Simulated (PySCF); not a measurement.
# Frontier orbitals and the lowest excitations

Species: 1,3,5-hexatriyne, C6H2.
Cartesian coordinates in Å at the PBE0-D3(BJ)/def2-SVP level; atoms count from 1:
```
atom  x, y, z in Å
C1     3.008    0.864    0.663
C2     1.861    0.534    0.417
C3     0.577    0.166    0.143
C4    -0.577   -0.166   -0.104
C5    -1.861   -0.534   -0.379
C6    -3.008   -0.864   -0.624
H7     4.020    1.154    0.878
H8    -4.020   -1.154   -0.840
```

Computed with TDDFT PBE0/def2-SVPD, vertical, gas phase, core orbitals frozen in the response in PySCF.

Frontier orbitals with the atoms that hold most of them (Löwdin shares over 4%, at most four atoms):

```
orbital  ε (eV)                           atoms
 HOMO-3   -9.42  C2 23%, C5 23%, C6 18%, C1 18%
 HOMO-2   -9.42  C2 23%, C5 23%, C6 18%, C1 18%
 HOMO-1   -7.29  C1 18%, C6 18%, C4 17%, C3 17%
   HOMO   -7.29  C1 18%, C6 18%, C4 17%, C3 17%
   LUMO   -1.83  C6 18%, C1 18%, C3 16%, C4 16%
 LUMO+1   -1.83  C1 18%, C6 18%, C4 16%, C3 16%
 LUMO+2    0.93  C1 18%, C6 18%, C4 16%, C3 16%
```

Within 0.005 eV of a neighbour in this list lie HOMO-3/HOMO-2, HOMO-1/HOMO and LUMO/LUMO+1 (point group found: D∞h).

Question: How does S1 compare with the orbital gap of 5.46 eV?

Answer: S1 is at 3.72 eV (f = 0.0000), 1.74 eV below the gap, made of HOMO-1/HOMO→LUMO/LUMO+1 (≥94%). Without the coupling terms of the response equations the lowest excitation would equal the gap.

Next come S2 at 3.90 eV (f 0.0000), HOMO-1/HOMO→LUMO/LUMO+1 (≥81%); S3 at 3.90 eV (f 0.0000), HOMO-1/HOMO→LUMO/LUMO+1 (≥81%); S4 at 5.78 eV (f 0.0000), HOMO-3/HOMO-2→LUMO/LUMO+1 (≥85%); S5 at 6.01 eV (f 0.0000), HOMO-3/HOMO-2→LUMO/LUMO+1 (≥79%).

Orbitals of the list HOMO-3 to LUMO+2 that lie within 0.01 eV of each other are written together with a slash and their weights summed (≥ marks a lower bound); for degenerate orbitals outside that list single weights are arbitrary.

Run time: the TDDFT PBE0/def2-SVPD run behind this (8 atoms in its input) needed 28 s on one thread (processor not recorded).
